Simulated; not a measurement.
**Structure relaxation of CdBi**

The calculation used DFT PBE, scalar-relativistic, plane waves, PAW. Cutoff 420 eV, Γ-centred k mesh, Gaussian smearing, no spin polarisation in the final step.

The start puts CdBi on the CuPt (L1_1) structure type (R-3m, No. 166), with Cd in place of Cu, Bi in place of Pt, at a guessed volume.

```
Cd Bi
1.0
     1.68705    0.97402    5.37357
    -1.68705    0.97402    5.37357
     0.00000   -1.94804    5.37357
Cd Bi
1 1
Direct
  0.00000 0.00000 0.00000
  0.50000 0.50000 0.50000
```

Cell and atoms relax at zero pressure; the relaxation can't lower the symmetry of the start.

Energies over the elements count from the elements' standard structures at the same level, with no empirical corrections.

Which crystal results?

It keeps R-3m (No. 166). The result has the CuPt (L1_1) structure. Conventional cell: a = 3.488 Å, c = 16.244 Å. Around Cd lie 6 Bi at 3.37 Å and 6 Cd at 3.49 Å; Bi has 6 Cd at 3.37 Å and 6 Bi at 3.49 Å.

```
Cd Bi
1.0
     1.74417    1.00700    5.41481
    -1.74417    1.00700    5.41481
     0.00000   -2.01399    5.41481
Cd Bi
1 1
Direct
  0.00000 0.00000 0.00000
  0.50000 0.50000 0.50000
```

What are its volume, energy, density and gap?

The volume per atom is 28.53 Å³. The density is 9.35 g/cm³. The energy over the elements is 0.10 eV/atom and the gap on the 18×18×18 mesh is 0 eV (a metal).

The final run used a 18×18×18 mesh on its 2-atom cell and 0.10 eV smearing. The k mesh leaves about 4 meV/atom of noise in metals. Spin–orbit coupling is left out. Symmetry constrained the relaxation, so the result can be a saddle point. The steps took about 4 core-minutes in all.